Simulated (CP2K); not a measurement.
# B3LYP/6-31G(d) (spherical functions) run of SiHF (SMILES F[SiH]), part 2 of 2

CP2K 2026.2. The steps go on from the part before.

## 3. The doublet cation, same level

The input, molecule.inp:

```
&GLOBAL
 PROJECT molecule
 RUN_TYPE ENERGY
 PRINT_LEVEL MEDIUM
&END

&FORCE_EVAL
 METHOD Quickstep
 &DFT
  BASIS_SET_FILE_NAME ./6_31gs.basis
  POTENTIAL_FILE_NAME POTENTIAL
  CHARGE 1
  MULTIPLICITY 2
  SPIN_POLARIZED T
  &QS
   METHOD GAPW
   EPS_DEFAULT 1.0E-10
  &END
  &MGRID
   CUTOFF 280
   REL_CUTOFF 50
   NGRIDS 4
  &END
  &POISSON
   PERIODIC NONE
   POISSON_SOLVER WAVELET
  &END
  # SCF settings
  &SCF
   SCF_GUESS ATOMIC
   EPS_SCF 1.0E-06
   MAX_SCF 60
   ADDED_MOS 3
   &DIAGONALIZATION
    ALGORITHM STANDARD
   &END
   &MIXING
    METHOD DIRECT_P_MIXING
    ALPHA 0.4
   &END
  &END
  # exchange and correlation
  &XC
   &XC_FUNCTIONAL
    &HYB_GGA_XC_B3LYP
    &END
   &END
   # exact exchange
   &HF
    FRACTION 0.2
    &SCREENING
     EPS_SCHWARZ 1.0E-10
    &END
    &MEMORY
     MAX_MEMORY 1050
    &END
   &END
  &END
  # extra output
  &PRINT
   &MOMENTS
    PERIODIC F
    REFERENCE COM
    MAX_MOMENT 1
   &END
   &MO ON
    ENERGIES T
    OCCUPATION_NUMBERS T
    NDIGITS 6
    &EACH
     QS_SCF 0
    &END
    ADD_LAST NUMERIC
   &END
   &LOWDIN ON
   &END
   &HIRSHFELD OFF
   &END
   &MO_MOLDEN ON
    NDIGITS 8
   &END
  &END
 &END
 # structure
 &SUBSYS
  # vacuum box
  &CELL
   ABC 12 12 12
   PERIODIC NONE
  &END
  &COORD
   F      5.008700     6.069000     5.491200
   Si     6.285700     6.674000     6.267300
   H      6.991300     5.326000     6.508800
  &END
  &KIND F
   BASIS_SET 6-31Gs
   POTENTIAL ALL
   LEBEDEV_GRID 194
   RADIAL_GRID 100
  &END
  &KIND Si
   BASIS_SET 6-31Gs
   POTENTIAL ALL
   LEBEDEV_GRID 194
   RADIAL_GRID 100
  &END
  &KIND H
   BASIS_SET 6-31Gs
   POTENTIAL ALL
   LEBEDEV_GRID 194
   RADIAL_GRID 100
  &END
 &END
&END
```

Command:

```sh
OMP_NUM_THREADS=1 cp2k.psmp molecule.inp > molecule.out
```

Standard output:

```text
CP2K| version string:                                       CP2K version 2026.2
 CP2K| Input file name                                              molecule.inp

 GLOBAL| Basis set file name                                      ./6_31gs.basis
 GLOBAL| Potential file name                                           POTENTIAL
 GLOBAL| Coordinate file name                                      __STD_INPUT__
 GLOBAL| Method name                                                        CP2K
 GLOBAL| Project name                                                   molecule
 GLOBAL| Run type                                                         ENERGY
 GLOBAL| FFT library                                                       FFTW3
 GLOBAL| Diagonalization library                                       ScaLAPACK
 GLOBAL| Global print level                                               MEDIUM
 GLOBAL| Total number of message passing processes                             1
 GLOBAL| Number of threads for this process                                    1
 GLOBAL| CPU model name                     Intel(R) Xeon(R) Processor @ 2.70GHz

 CELL| Volume [angstrom^3]:                                          1728.000000
 CELL| Vector a [angstrom]:      12.000     0.000     0.000   |a| =    12.000000
 CELL| Vector b [angstrom]:       0.000    12.000     0.000   |b| =    12.000000
 CELL| Vector c [angstrom]:       0.000     0.000    12.000   |c| =    12.000000
 CELL| Angle (b,c), alpha [degree]:                                    90.000000
 CELL| Angle (a,c), beta  [degree]:                                    90.000000
 CELL| Angle (a,b), gamma [degree]:                                    90.000000
 CELL| Numerically orthorhombic:                                             YES
 CELL| Periodicity                                                          NONE

 GENERATE|  Preliminary Number of Bonds generated:                             0
 GENERATE|  Achieved consistency in connectivity generation.

 DFT| Spin unrestricted (spin-polarized) Kohn-Sham calculation               UKS
 DFT| Multiplicity                                                             2
 DFT| Number of spin states                                                    2
 DFT| Charge                                                                   1
 DFT| Self-interaction correction (SIC)                                       NO
 DFT| Cutoffs: density                                              1.000000E-10
 DFT|          gradient                                             1.000000E-10
 DFT|          tau                                                  1.000000E-10
 DFT|          cutoff_smoothing_range                               0.000000E+00
 DFT| XC density smoothing                                                  NONE
 DFT| XC derivatives                                                          PW

 FUNCTIONAL| HYB_GGA_XC_B3LYP:
 FUNCTIONAL| {scale=1.000, spin-polarized}

 QS| Method:                                                                GAPW
 QS| Density plane wave grid type                        NON-SPHERICAL FULLSPACE
 QS| Number of grid levels:                                                    4
 QS| Density cutoff [a.u.]:                                                140.0
 QS| Multi grid cutoff [a.u.]: 1) grid level                               140.0
 QS|                           2) grid level                                46.7
 QS|                           3) grid level                                15.6
 QS|                           4) grid level                                 5.2
 QS| Grid level progression factor:                                          3.0
 QS| Relative density cutoff [a.u.]:                                        25.0
 QS| Interaction thresholds: eps_pgf_orb:                                1.0E-05
 QS|                         eps_filter_matrix:                          0.0E+00
 QS|                         eps_core_charge:                            1.0E-12
 QS|                         eps_rho_gspace:                             1.0E-10
 QS|                         eps_rho_rspace:                             1.0E-10
 QS|                         eps_gvg_rspace:                             1.0E-05
 QS|                         eps_ppl:                                    1.0E-02
 QS|                         eps_ppnl:                                   1.0E-07
 QS| GAPW|      One center basis from orbital basis primitives
 QS| GAPW|                   eps_fit:                                    1.0E-04
 QS| GAPW|                   eps_iso:                                    1.0E-12
 QS| GAPW|                   eps_svd:                                    1.0E-08
 QS| GAPW|                   eps_cpc:                                    1.0E-10
 QS| GAPW|   atom-r-grid: quadrature:                                     GC_LOG
 QS| GAPW|      atom-s-grid:  max l :                                          4
 QS| GAPW|      max_l_rho0 :                                                   2

 ATOMIC KIND INFORMATION

  1. Atomic kind: F                                     Number of atoms:       1

     Orbital Basis Set                                                    6-31Gs

       Number of orbital shell sets:                                           4
       Number of orbital shells:                                               6
       Number of primitive Cartesian functions:                               11
[... 192 lines left out ...]
  Step     Update method      Time    Convergence         Total energy    Change
[... 11 lines left out ...]
    10 DIIS/Diag.  0.23E-03    6.0     0.00024351      -389.5723444244 -1.92E-06
    11 DIIS/Diag.  0.11E-03    5.5     0.00013412      -389.5723445182 -9.38E-08
    12 DIIS/Diag.  0.30E-04    5.6     0.00003506      -389.5723445396 -2.14E-08
    13 DIIS/Diag.  0.25E-05    5.4     0.00000314      -389.5723445414 -1.72E-09
    14 DIIS/Diag.  0.93E-06    5.5     0.00000098      -389.5723445414 -2.79E-11

  *** SCF run converged in    14 steps ***

  Electronic density on regular grids:        -14.7363396257        8.2636603743
  Core density on regular grids:               24.0000000000        0.0000000000
  Hard and soft densities (Lebedev):          -25.9892854574      -17.7255994768
  Total Rho_soft + Rho1_hard - Rho1_soft      -23.0000256063
  Total charge density (r-space):               0.9999743937
  Total Rho_soft + Rho0_soft (g-space):         0.9999734925

  Overlap energy of the core charge distribution:               0.00000003137550
  Self energy of the core charge distribution:               -231.63427088839515
  Core Hamiltonian energy:                                   -166.40794912738360
  Hartree energy:                                              55.08676850605564
  Exchange-correlation energy:                                 -7.57798324516070
  Hartree-Fock Exchange energy:                                -6.09353098734421

  GAPW| Exc from hard and soft atomic rho1:                   -17.77803509659984
  GAPW| local Eh = 1 center integrals:                        -15.16734373393642

  Total energy:                                              -389.57234454138876

 MO| ALPHA EIGENVALUES AND OCCUPATION NUMBERS
 MO|
 MO|  Index      Eigenvalue [a.u.]        Eigenvalue [eV]             Occupation
 MO|      1             -66.531254           -1810.407480               1.000000
 MO|      2             -24.981090            -679.770027               1.000000
 MO|      3              -5.677957            -154.505079               1.000000
[... 11 lines of this table left out ...]
 MO|     15              -0.181822              -4.947618               0.000000
 MO| Sum:                                                              12.000000
 MO| E(Fermi):           -0.579740 a.u.        -15.775532 eV
 MO| Band gap:            0.196079 a.u.          5.335594 eV

 MO| BETA EIGENVALUES AND OCCUPATION NUMBERS
 MO|
 MO|  Index      Eigenvalue [a.u.]        Eigenvalue [eV]             Occupation
 MO|      1             -66.528172           -1810.323636               1.000000
 MO|      2             -24.977625            -679.675738               1.000000
 MO|      3              -5.673855            -154.393456               1.000000
[... 10 lines of this table left out ...]
 MO|     14              -0.247346              -6.730628               0.000000
 MO| Sum:                                                              11.000000
 MO| E(Fermi):           -0.675809 a.u.        -18.389686 eV
 MO| Band gap:            0.219293 a.u.          5.967264 eV

  Integrated spin density:                                          0.9999980633
  Integrated absolute spin density:                                 1.0633438264
  Ideal and single determinant S**2 :                    0.750000       0.756684

 !-----------------------------------------------------------------------------!
                     Mulliken Population Analysis

 #  Atom  Element  Kind  Atomic population (alpha,beta) Net charge  Spin moment
       1     F        1         4.672587     4.586869    -0.259456     0.085718
       2     Si       2         6.729786     6.132654     1.137560     0.597132
       3     H        3         0.597627     0.280477     0.121896     0.317150
 # Total charge and spin       12.000000    11.000000     1.000000     1.000000

 !-----------------------------------------------------------------------------!

 LOWDIN POPULATION ANALYSIS

 #  Atom  Element  Kind  Atomic population (alpha,beta) Net charge  Spin moment
       1     F        1         4.613524     4.521752    -0.135276     0.091772
       2     Si       2         6.822799     6.165926     1.011275     0.656872
       3     H        3         0.563678     0.312322     0.124000     0.251356
 # Total charge and spin       12.000000    11.000000     1.000000     1.000000

 ELECTRIC/MAGNETIC MOMENTS
  Reference Point [Bohr]             10.95288478     12.10699536     11.27366716
  Charges
    Electronic=    -23.00000000    Core=    24.00000000    Total=     1.00000000
  Dipoles are based on the traditional operator.
  Dipole moment [Debye]
    X=  0.3391620E+01 Y=  0.1218509E+01 Z=  0.2018004E+01  Total=      4.1303988

 ENERGY| Total FORCE_EVAL ( QS ) energy [hartree]           -389.572344541388759

 MEMORY| Estimated peak process memory [MiB]                                1090

 -------------------------------------------------------------------------------
 ----                             MULTIGRID INFO                            ----
 -------------------------------------------------------------------------------
 count for grid        1:           7722          cutoff [a.u.]          140.00
 count for grid        2:            790          cutoff [a.u.]           46.67
 count for grid        3:            228          cutoff [a.u.]           15.56
 count for grid        4:             29          cutoff [a.u.]            5.19
 total gridlevel count  :           8769

 -------------------------------------------------------------------------------
 -                                                                             -
 -                                T I M I N G                                  -
 -                                                                             -
 -------------------------------------------------------------------------------
 SUBROUTINE                       CALLS  ASD         SELF TIME        TOTAL TIME
                                MAXIMUM       AVERAGE  MAXIMUM  AVERAGE  MAXIMUM
 CP2K                                 1  1.0    0.013    0.013   89.249   89.249
 qs_energies                          1  2.0    0.000    0.000   88.557   88.557
 scf_env_do_scf                       1  3.0    0.000    0.000   87.840   87.840
 scf_env_do_scf_inner_loop           14  4.0    0.002    0.002   87.839   87.839
 qs_ks_update_qs_env                 14  5.0    0.000    0.000   79.307   79.307
 rebuild_ks_matrix                   14  6.0    0.000    0.000   79.305   79.305
 qs_ks_build_kohn_sham_matrix        14  7.0    0.006    0.006   79.305   79.305
 qs_vxc_create                       14  8.0    0.001    0.001   48.554   48.554
 xc_vxc_pw_create                    14  9.0    0.988    0.988   48.553   48.553
 fft_wrap_pw1pw2                    514 10.2    0.021    0.021   42.344   42.344
 fft_wrap_pw1pw2_140                340 11.6    0.871    0.871   41.412   41.412
 xc_rho_set_and_dset_create          14 10.0    0.976    0.976   29.240   29.240
 xc_pw_derive                       168 11.0    0.006    0.006   24.579   24.579
 fft3d_s                            515 12.2   19.975   19.975   20.002   20.002
 xc_functional_eval                  98 10.1    0.003    0.003   18.618   18.618
 -------------------------------------------------------------------------------

 -------------------------------------------------------------------------------
```

It took 90 s on 1 thread of Intel Xeon at 2.70GHz, shared host; peak memory 1.1 GiB.

## 4. Outcome

The summary covers parts 1 to 2.

At B3LYP/6-31G* (spherical functions):

| quantity | value |
| --- | --- |
| singlet SiHF: total energy | -389.92252 Eh |
| singlet SiHF: dipole moment | 0.84 D |
| singlet SiHF: HOMO energy | -6.61 eV |
| singlet SiHF: LUMO energy | -2.65 eV |
| singlet SiHF: HOMO–LUMO gap | 3.96 eV |
| doublet cation: total energy | -389.57234 Eh |
| doublet cation: HOMO energy (highest over α and β) | -15.78 eV |
| doublet cation: LUMO energy (lowest over α and β) | -12.42 eV |
| doublet cation: ⟨S²⟩ | 0.757 |
| vertical ionisation energy (to the doublet cation) | 9.529 eV |

**Reading.** The vertical ionisation energy comes to 9.53 eV (919 kJ/mol). The negative HOMO energy of the first species, 6.61 eV, lies 2.92 eV below that difference.
